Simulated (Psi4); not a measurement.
# revPBE/aug-cc-pVTZ run of NO+ (nitrosonium)

Aim: the energy change on altering one bond length of NO+ (nitrosonium) at revPBE/aug-cc-pVTZ, from 2 runs. 

The results are computed with Psi4 1.11.

**1. The system as given**

NO+: 2 atoms, total charge +1, spin state singlet. SMILES: `N#[O+]`. The bond length is the measured one.

Bond lengths: N1–O2 1.063 Å.

**2. Energy and gradient at revPBE/aug-cc-pVTZ**

job.inp reads:

```
memory 1.6 GB

molecule molecule1 {
  1 1
  N      0.000000     0.000000     0.000000
  O      0.000000     0.000000     1.063220
  units angstrom
  symmetry c1
}

set basis aug-cc-pVTZ
set reference rks
set puream true
set e_convergence 1e-09
set d_convergence 1e-08
set scf_type pk
set dft_radial_points 99
set dft_spherical_points 590

energy_value, wavefunction = gradient("revpbe", return_wfn=True)
oeprop(wavefunction, "MAYER_INDICES", "DIPOLE", "WIBERG_LOWDIN_INDICES", title="REVPBE")
```

Command:

```bash
$ psi4 -i job.inp -o job.out -n 1
```

job.out:

```text
Psi4 1.11 release

gradient() will perform analytic gradient computation.

   => Loading Basis Set <=

    Name: AUG-CC-PVTZ
    Role: ORBITAL
    Keyword: BASIS

         ---------------------------------------------------------
                                   SCF
                              RKS Reference
                        1 Threads,   1525 MiB Core
         ---------------------------------------------------------

  ==> Geometry <==

    Molecular point group: c1
    Full point group: C_inf_v

    Geometry (in Angstrom), charge = 1, multiplicity = 1:

       Center              X                  Y                   Z               Mass
    ------------   -----------------  -----------------  -----------------  -----------------
         N            0.000000000000     0.000000000000    -0.566908446262    14.003074004430
         O            0.000000000000     0.000000000000     0.496311553738    15.994914619570

  Running in c1 symmetry.

  Rotational constants: A = ************  B =      1.99727  C =      1.99727 [cm^-1]
  Rotational constants: A = ************  B =  59876.68531  C =  59876.68531 [MHz]
  Nuclear repulsion =   27.871864522413048

  Charge       = 1
  Multiplicity = 1
  Electrons    = 14
  Nalpha       = 7
  Nbeta        = 7

  ==> Algorithm <==

  SCF Algorithm Type is PK.
  DIIS enabled.
  MOM disabled.
  Fractional occupation disabled.
  Guess Type is SAD.
  Energy threshold   = 1.00e-09
  Density threshold  = 1.00e-08
  Integral threshold = 1.00e-12

  ==> Primary Basis <==

  Basis Set: AUG-CC-PVTZ
    Blend: AUG-CC-PVTZ
    Number of shells: 28
    Number of basis functions: 92
    Number of Cartesian functions: 110
    Spherical Harmonics?: true
    Max angular momentum: 3

  ==> DFT Potential <==

   => LibXC <=

    Version 7.1.2

   => Composite Functional: REVPBE <=

    revPBE GGA Exchange-Correlation Functional

    Deriv               =              1
    GGA                 =           TRUE
    Meta                =          FALSE

    Exchange Hybrid     =          FALSE
    MP2 Hybrid          =          FALSE

   => Exchange Functionals <=

    1.0000   XC_GGA_X_PBE_R

   => Correlation Functionals <=

    1.0000     XC_GGA_C_PBE

   => LibXC Density Thresholds  <==

    XC_GGA_C_PBE:  1.00E-12
    XC_GGA_X_PBE_R:  1.00E-15

   => Molecular Quadrature <=

    Radial Scheme          =       TREUTLER
    Pruning Scheme         =           NONE
    Nuclear Scheme         =       TREUTLER

    Blocking Scheme        =         OCTREE
    BS radius alpha        =              1
    Pruning alpha          =              1
    Radial Points          =             99
    Spherical Points       =            590
    Total Points           =         115259
    Total Blocks           =            937
    Max Points             =            256
    Max Functions          =             92
    Weights Tolerance      =       1.00E-15

  ==> Integral Setup <==

  Using in-core PK algorithm.
   Calculation information:
      Number of atoms:                   2
      Number of AO shells:              28
      Number of primitives:             60
      Number of atomic orbitals:       110
      Number of basis functions:        92

      Integral cutoff                 1.00e-12
      Number of threads:                 1

  Performing in-core PK
  Using 18305562 doubles for integral storage.
  We computed 82621 shell quartets total.
  Whereas there are 82621 unique shell quartets.

  ==> DiskJK: Disk-Based J/K Matrices <==

    J tasked:                  Yes
    K tasked:                   No
    wK tasked:                  No
    Memory [MiB]:              850
    Schwarz Cutoff:          1E-12

  Cached 100.0% of DFT collocation blocks in 0.287 [GiB].

  Minimum eigenvalue in the overlap matrix is 2.4345727848E-04.
  Reciprocal condition number of the overlap matrix is 4.8924552603E-05.
    Using symmetric orthogonalization.

  ==> Pre-Iterations <==

  SCF Guess: Superposition of Atomic Densities via on-the-fly atomic UHF (no occupation information).

   -------------------------
    Irrep   Nso     Nmo
   -------------------------
     A         92      92
   -------------------------
    Total      92      92
   -------------------------

  ==> Iterations <==

                        Total Energy        Delta E     RMS |[F,P]|

   @RKS iter SAD:  -129.76955960501257   -1.29770e+02   0.00000e+00
   @RKS iter   1:  -129.56214233372884    2.07417e-01   1.41023e-03 ADIIS/DIIS
   @RKS iter   2:  -129.56633339334846   -4.19106e-03   3.31161e-04 ADIIS/DIIS
   @RKS iter   3:  -129.56655562583845   -2.22232e-04   9.55985e-05 DIIS
   @RKS iter   4:  -129.56655239484115    3.23100e-06   1.09747e-04 ADIIS/DIIS
   @RKS iter   5:  -129.56658437351697   -3.19787e-05   2.04151e-05 DIIS
   @RKS iter   6:  -129.56658556967540   -1.19616e-06   1.15666e-06 DIIS
   @RKS iter   7:  -129.56658557288168   -3.20628e-09   2.01589e-07 DIIS
   @RKS iter   8:  -129.56658557300480   -1.23123e-10   2.34201e-09 DIIS
  Energy and wave function converged.

  ==> Post-Iterations <==

   Electrons on quadrature grid:
      Ntotal   =   14.0000000183 ; deviation = 1.832e-08

    Orbital Energies [Eh]
    ---------------------

    Doubly Occupied:

       1A    -19.389989     2A    -14.619213     3A     -1.676687
       4A     -1.022316     5A     -0.930560     6A     -0.930560
       7A     -0.848340

    Virtual:

       8A     -0.530955     9A     -0.530955    10A     -0.198780
      11A     -0.142380    12A     -0.142380    13A     -0.137893
      14A     -0.076997    15A     -0.044930    16A     -0.044930
      17A      0.021368    18A      0.021368    19A      0.026803
      20A      0.088793    21A      0.191356    22A      0.191356
      23A      0.206558    24A      0.220381    25A      0.220381
      26A      0.280898    27A      0.313057    28A      0.313057
      29A      0.365823    30A      0.365823    31A      0.367719
      32A      0.551644    33A      0.691171    34A      0.691171
      35A      0.828466    36A      0.828466    37A      0.873638
      38A      0.908514    39A      0.908514    40A      1.010498
      41A      1.010498    42A      1.114235    43A      1.114235
      44A      1.148678    45A      1.247228    46A      1.364880
      47A      1.364880    48A      1.518194    49A      1.518194
      50A      1.556357    51A      1.556357    52A      1.765768
      53A      1.833123    54A      1.833123    55A      2.012803
      56A      2.012803    57A      2.103139    58A      2.103139
      59A      2.191629    60A      2.504834    61A      2.839228
      62A      2.839228    63A      3.505515    64A      3.746993
      65A      3.746993    66A      3.905823    67A      3.905823
      68A      3.924651    69A      3.924651    70A      3.945015
      71A      4.102025    72A      4.102025    73A      4.152730
      74A      4.152730    75A      4.170066    76A      4.861362
      77A      4.910724    78A      4.910724    79A      5.459706
      80A      5.459706    81A      5.841885    82A      5.841885
      83A      5.980153    84A      5.980153    85A      6.326866
      86A      6.326866    87A      6.673821    88A      6.694198
      89A      6.694198    90A      6.845147    91A     12.716945
      92A     17.364696

    Final Occupation by Irrep:
              A
    DOCC [     7 ]
    NA   [     7 ]
    NB   [     7 ]

  @RKS Final Energy:  -129.56658557300480

   => Energetics <=

    Nuclear Repulsion Energy =             27.8718645224130483
    One-Electron Energy =                -225.2278405628057953
    Two-Electron Energy =                  82.7674113193889411
    DFT Exchange-Correlation Energy =     -14.9780208520009719
    Empirical Dispersion Energy =           0.0000000000000000
    VV10 Nonlocal Energy =                  0.0000000000000000
    Total Energy =                       -129.5665855730048008

Computation Completed

Properties will be evaluated at   0.000000,   0.000000,   0.000000 [a0]

Properties computed using the SCF density matrix

 Multipole Moments:

 ------------------------------------------------------------------------------------
     Multipole            Electronic (a.u.)      Nuclear  (a.u.)        Total (a.u.)
 ------------------------------------------------------------------------------------

 L = 1.  Multiply by 2.5417464519 to convert [e a0] to [Debye]
 Dipole X            :          0.0000000            0.0000000            0.0000000
 Dipole Y            :          0.0000000            0.0000000            0.0000000
 Dipole Z            :         -0.1283715            0.0040314           -0.1243402
 Magnitude           :                                                    0.1243402

 ------------------------------------------------------------------------------------

	total time  =          3 seconds =       0.05 minutes

         ------------------------------------------------------------
                                   SCF GRAD
         ------------------------------------------------------------

  ==> Geometry <==

    Molecular point group: c1
    Full point group: C_inf_v

    Geometry (in Angstrom), charge = 1, multiplicity = 1:

       Center              X                  Y                   Z               Mass
    ------------   -----------------  -----------------  -----------------  -----------------
         N            0.000000000000     0.000000000000    -0.566908446262    14.003074004430
         O            0.000000000000     0.000000000000     0.496311553738    15.994914619570

  Nuclear repulsion =   27.871864522413048

  ==> Basis Set <==

  Basis Set: AUG-CC-PVTZ
    Blend: AUG-CC-PVTZ
    Number of shells: 28
    Number of basis functions: 92
    Number of Cartesian functions: 110
    Spherical Harmonics?: true
    Max angular momentum: 3

  ==> DirectJKGrad: Integral-Direct SCF Gradients <==

    Gradient:                    1
    J tasked:                  Yes
    K tasked:                   No
    wK tasked:                  No
    Integrals threads:           1
    Schwarz Cutoff:          1E-12

  ==> DFT Potential <==

   => LibXC <=

    Version 7.1.2

   => Composite Functional: REVPBE <=

    revPBE GGA Exchange-Correlation Functional

    Deriv               =              1
    GGA                 =           TRUE
    Meta                =          FALSE

    Exchange Hybrid     =          FALSE
    MP2 Hybrid          =          FALSE

   => Exchange Functionals <=

    1.0000   XC_GGA_X_PBE_R

   => Correlation Functionals <=

    1.0000     XC_GGA_C_PBE

   => LibXC Density Thresholds  <==

    XC_GGA_C_PBE:  1.00E-12
    XC_GGA_X_PBE_R:  1.00E-15

   => Molecular Quadrature <=

    Radial Scheme          =       TREUTLER
    Pruning Scheme         =           NONE
    Nuclear Scheme         =       TREUTLER

    Blocking Scheme        =         OCTREE
    BS radius alpha        =              1
    Pruning alpha          =              1
    Radial Points          =             99
    Spherical Points       =            590
    Total Points           =         115259
    Total Blocks           =            937
    Max Points             =            256
    Max Functions          =             92
    Weights Tolerance      =       1.00E-15

  -Total Gradient:
     Atom            X                  Y                   Z
    ------   -----------------  -----------------  -----------------
       1        0.000000000000     0.000000000000     0.029789278668
       2       -0.000000000000     0.000000000000    -0.029790244722

	total time  =          4 seconds =       0.07 minutes

Properties will be evaluated at   0.000000,   0.000000,   0.000000 [a0]

Properties computed using the REVPBE density matrix

 Multipole Moments:

 ------------------------------------------------------------------------------------
     Multipole            Electronic (a.u.)      Nuclear  (a.u.)        Total (a.u.)
 ------------------------------------------------------------------------------------

 L = 1.  Multiply by 2.5417464519 to convert [e a0] to [Debye]
 Dipole X            :          0.0000000            0.0000000            0.0000000
 Dipole Y            :          0.0000000            0.0000000            0.0000000
 Dipole Z            :         -0.1283715            0.0040314           -0.1243402
 Magnitude           :                                                    0.1243402

 ------------------------------------------------------------------------------------

  Mayer Bond Indices:

  Irrep: 1 Size: 2 x 2

                 1                   2

    1     0.00000000000000     2.75054162795143
    2     2.75054162795143     0.00000000000000

  Atomic Valences:

 #  #
 Irrep: 1
      1:    2.750541627951433
      2:    2.750541627951433

  Wiberg Bond Indices using Orthogonal Lowdin Orbitals:

  Irrep: 1 Size: 2 x 2

                 1                   2

    1     0.00000000000000     4.26525051331071
    2     4.26525051331071     0.00000000000000

  Atomic Valences:

 #  #
 Irrep: 1
      1:    4.265250513310706
      2:    4.265250513310706

    Psi4 run time: 0:00:06.63
```

It took 7.8 s on 1 thread of Intel Xeon 6975P-C (Granite Rapids), shared host; peak memory 0.65 GiB.

(Continued in part 2 of 2.)
